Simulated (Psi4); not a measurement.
# HF/def2-TZVP run of CH3NO (formaldoxime)

What is the energy change on altering one bond length of CH3NO (formaldoxime) at HF/def2-TZVP? 

The results are computed with Psi4 1.11.

2 further runs of the same task are left out: 2 set aside as unsound or not needed. Runs told in other sessions of the task aren't counted.

### 1 The molecule

CH3NO: 6 atoms, total charge 0, spin state singlet. SMILES: `C=NO`. The shape is that of a PBE0-D4/def2-TZVP optimisation. This is one conformer, not always the lowest.

Bond lengths: C1–N2 1.263 Å, N2–O3 1.378 Å, C1–H4 1.083 Å, C1–H5 1.089 Å, O3–H6 0.961 Å. Angles: C1–N2–O3 112.0°, N2–C1–H4 116.5°, N2–C1–H5 122.7°, N2–O3–H6 103.2°, H4–C1–H5 120.7°.

### 2 Energy and gradient at HF/def2-TZVP

job.json

```json
{
 "schema_name": "qcschema_input",
 "schema_version": 1,
 "molecule": {
  "schema_name": "qcschema_molecule",
  "schema_version": 2,
  "symbols": ["C", "N", "O", "H", "H", "H"],
  "geometry": [-1.21218372, 0.51978807, -1.00060998, -0.11408277, -1.11191485, 0.35141347, 2.063751, -0.17787992, 1.43212894, -2.94383425, -0.06939074, -1.91880901, -0.48499821, 2.42869491, -1.25281283, 2.69132905, -1.58931636, 2.38867051],
  "molecular_charge": 0,
  "molecular_multiplicity": 1,
  "fix_symmetry": "c1",
  "fix_com": true,
  "fix_orientation": true
 },
 "driver": "gradient",
 "model": {
  "method": "scf",
  "basis": "def2-TZVP"
 },
 "keywords": {
  "puream": true,
  "e_convergence": 1e-09,
  "d_convergence": 1e-08,
  "scf_type": "pk",
  "scf_properties": ["WIBERG_LOWDIN_INDICES", "QUADRUPOLE", "LOWDIN_CHARGES"]
 }
}
```

The run is started by

```
$ psi4 --qcschema job.json -n 1 --memory 2200MB
```

stdout:

```text
[...]
  Running in c1 symmetry.
[...]
  Nuclear repulsion =   71.337756230480039
[...]
  Multiplicity = 1
[...]
  Nalpha       = 12
  Nbeta        = 12
[...]
    Number of basis functions: 111
[...]
   @RHF iter   1:  -168.85205902428169   -7.53617e-01   3.17153e-03 DIIS/ADIIS
[...]
   @RHF iter  12:  -168.91706625463070   -1.52625e-11   7.15884e-09 DIIS
[...]
    Orbital Energies [Eh]
    ---------------------
    Doubly Occupied:
       1A    -20.600837     2A    -15.631954     3A    -11.270245
       4A     -1.440083     5A     -1.159109     6A     -0.827763
       7A     -0.728685     8A     -0.660022     9A     -0.602362
      10A     -0.593185    11A     -0.448935    12A     -0.404516
[...]
  @RHF Final Energy:  -168.91706625463070
   => Energetics <=
    Nuclear Repulsion Energy =             71.3377562304800392
    One-Electron Energy =                -371.7742544313047688
    Two-Electron Energy =                 131.5194319461940609
    Total Energy =                       -168.9170662546306971
[...]
 Multipole Moments:
 ------------------------------------------------------------------------------------
     Multipole            Electronic (a.u.)      Nuclear  (a.u.)        Total (a.u.)
 ------------------------------------------------------------------------------------
 L = 1.  Multiply by 2.5417464519 to convert [e a0] to [Debye]
 Dipole X            :         -7.8211313            7.7008229           -0.1203084
 Dipole Y            :          5.4146053           -5.3177271            0.0968782
 Dipole Z            :         -7.2470047            7.1303146           -0.1166901
 Magnitude           :                                                    0.1935874
 L = 2.  Multiply by 1.3450342976 to convert [e a0^2] to [Debye ang]
 Quadrupole XX       :        -71.2897173           59.1246213          -12.1650960
 Quadrupole XY       :          9.0517236          -11.0803296           -2.0286060
[...]
  -Total Gradient:
     Atom            X                  Y                   Z
    ------   -----------------  -----------------  -----------------
       1       -0.009611536024     0.016181395152    -0.012562128227
       2        0.004832073785    -0.026708497677     0.013443738607
       3        0.002916327907     0.023638045715    -0.007145572744
       4       -0.006171284606    -0.002891688700    -0.002967748309
       5        0.002640608456     0.008136141892    -0.001378957217
       6        0.005393810481    -0.018355396384     0.010610667890
[...]
```

The result, in JSON:

```text
{
 "driver": "gradient",
 "model": {
  "method": "scf",
  "basis": "def2-TZVP"
 },
 "success": true,
 "return_result": [-0.009611536024193013, 0.016181395152262024, -0.01256212822688152, 0.004832073784986159, -0.026708497676607545, 0.013443738607377714, 0.0029163279070625048, 0.02363804571544481, -0.007145572743928061, -0.006171284605635485, -0.0028916886995474372, -0.002967748309311069, 0.002640608456200816, 0.008136141892155946, -0.0013789572169546488, 0.005393810481015143, -0.018355396383544997, 0.010610667889578207],
 "properties": {
  "calcinfo_nbasis": 111,
  "calcinfo_nmo": 111,
  "calcinfo_nalpha": 12,
  "calcinfo_nbeta": 12,
  "calcinfo_natom": 6,
  "nuclear_repulsion_energy": 71.33775623048004,
  "return_energy": -168.9170662546307,
  "return_gradient": [-0.009611536024193013, 0.016181395152262024, -0.01256212822688152, 0.004832073784986159, -0.026708497676607545, 0.013443738607377714, 0.0029163279070625048, 0.02363804571544481, -0.007145572743928061, -0.006171284605635485, -0.0028916886995474372, -0.002967748309311069, 0.002640608456200816, 0.008136141892155946, -0.0013789572169546488, 0.005393810481015143, -0.018355396383544997, 0.010610667889578207],
  "scf_one_electron_energy": -371.77425443130477,
  "scf_two_electron_energy": 131.51943194619406,
  "scf_dipole_moment": [-0.12030844880814318, 0.09687818785070235, -0.11669007600551584],
  "scf_total_energy": -168.9170662546307,
  "scf_total_gradient": [-0.009611536024193013, 0.016181395152262024, -0.01256212822688152, 0.004832073784986159, -0.026708497676607545, 0.013443738607377714, 0.0029163279070625048, 0.02363804571544481, -0.007145572743928061, -0.006171284605635485, -0.0028916886995474372, -0.002967748309311069, 0.002640608456200816, 0.008136141892155946, -0.0013789572169546488, 0.005393810481015143, -0.018355396383544997, 0.010610667889578207],
  "scf_iterations": 12
 }
}
```

It took 9 s on 1 thread of Intel Xeon 6975P-C (Granite Rapids), shared host; peak memory 0.48 GiB.

### 3 The distorted shape at the same level

ch3no.xyz

```xyz
6
CH3NO
C     -0.183261     0.430958    -0.286543
N      0.397829    -0.432502     0.428917
O      1.550289     0.061768     1.000807
H     -1.557810    -0.036720    -1.015390
H      0.201549     1.441108    -0.420003
H      1.882389    -0.685132     1.506987
```

run.py

```python
import numpy as np
from ase.calculators.psi4 import Psi4
from ase.io import read

a = read('ch3no.xyz')
calc = Psi4(atoms=a, method='scf', basis='def2-TZVP', memory='2200MB', num_threads=1, charge=0, multiplicity=1, label='calc', reference='rhf')
calc.psi4.set_options({'puream': True, 'e_convergence': 1e-09, 'd_convergence': 1e-08, 'scf_type': 'pk'})
a.calc = calc

forces = a.get_forces()
print(f'energy: {a.get_potential_energy():.6f} eV')
print('forces / eV A^-1')
print(np.round(forces, 5))
```

The run is started by

```
$ python run.py
```

calc.dat:

```text
[...]
  Running in c1 symmetry.
[...]
  Nuclear repulsion =   69.752149697331930
[...]
  Multiplicity = 1
[...]
  Nalpha       = 12
  Nbeta        = 12
[...]
    Number of basis functions: 111
[...]
   @RHF iter   1:  -168.74892841097829   -8.66124e-01   3.26863e-03 DIIS/ADIIS
[...]
   @RHF iter  12:  -168.82557914322072   -2.39311e-11   9.11234e-09 DIIS
[...]
    Orbital Energies [Eh]
    ---------------------
    Doubly Occupied:
       1A    -20.609549     2A    -15.638710     3A    -11.318642
       4A     -1.447767     5A     -1.161376     6A     -0.800826
       7A     -0.729389     8A     -0.662225     9A     -0.610097
      10A     -0.512175    11A     -0.432367    12A     -0.412036
[...]
  @RHF Final Energy:  -168.82557914322072
   => Energetics <=
    Nuclear Repulsion Energy =             69.7521496973319302
    One-Electron Energy =                -368.4851420855463289
    Two-Electron Energy =                 129.9074132449936485
    Total Energy =                       -168.8255791432207218
[...]
 Multipole Moments:
 ------------------------------------------------------------------------------------
     Multipole            Electronic (a.u.)      Nuclear  (a.u.)        Total (a.u.)
 ------------------------------------------------------------------------------------
 L = 1.  Multiply by 2.5417464519 to convert [e a0] to [Debye]
 Dipole X            :          1.3130603           -1.2944430            0.0186173
 Dipole Y            :         -0.5171415            0.6240752            0.1069337
 Dipole Z            :          1.0662494           -1.0949894           -0.0287400
 Magnitude           :                                                    0.1122827
[...]
  -Total Gradient:
     Atom            X                  Y                   Z
    ------   -----------------  -----------------  -----------------
       1        0.056220324275     0.051639995499     0.017331639424
       2        0.021271109950    -0.027880567077     0.024757612646
       3        0.000912933827     0.019432917011    -0.006855460282
       4       -0.094846290867    -0.032880464515    -0.050057249102
       5        0.010400313090     0.007118623196     0.004139729770
       6        0.006041609724    -0.017430504115     0.010683727544
[...]
```

The script printed:

```text
energy: -4593.978005 eV
forces / eV A^-1
[[-2.89097 -2.65544 -0.89123]
 [-1.0938   1.43368 -1.27309]
 [-0.04694 -0.99928  0.35252]
 [ 4.87719  1.69078  2.57405]
 [-0.53481 -0.36605 -0.21287]
 [-0.31067  0.89631 -0.54938]]
```

It took 8.1 s on 1 thread of Intel Xeon 6975P-C (Granite Rapids), shared host; peak memory 0.49 GiB.

### 4 Results

At HF/def2-TZVP:

| quantity | value |
| --- | --- |
| first shape: total energy | -168.91707 Eh |
| first shape: dipole moment | 0.49 D |
| first shape: HOMO energy | -11.01 eV |
| first shape: LUMO energy | 3.76 eV |
| first shape: HOMO–LUMO gap | 14.77 eV |
| first shape: largest force on an atom | 1.558 eV/Å |
| distorted shape: total energy | -168.82558 Eh |
| distorted shape: dipole moment | 0.29 D |
| distorted shape: HOMO energy | -11.21 eV |
| distorted shape: LUMO energy | 2.70 eV |
| distorted shape: HOMO–LUMO gap | 13.91 eV |
| distorted shape: largest force on an atom | 5.768 eV/Å |
| energy change with the C1–H4 bond stretched from 1.083 to 1.625 Å | 2.489 eV |

What this shows: With the C1–H4 bond stretched from 1.083 to 1.625 Å the energy rises by 2.49 eV (57 kcal/mol). The first shape isn't relaxed at this level, so the change isn't measured from a minimum. The largest force (first shape) is 1.56 eV/Å: the shape isn't a stationary point for this species at this level.
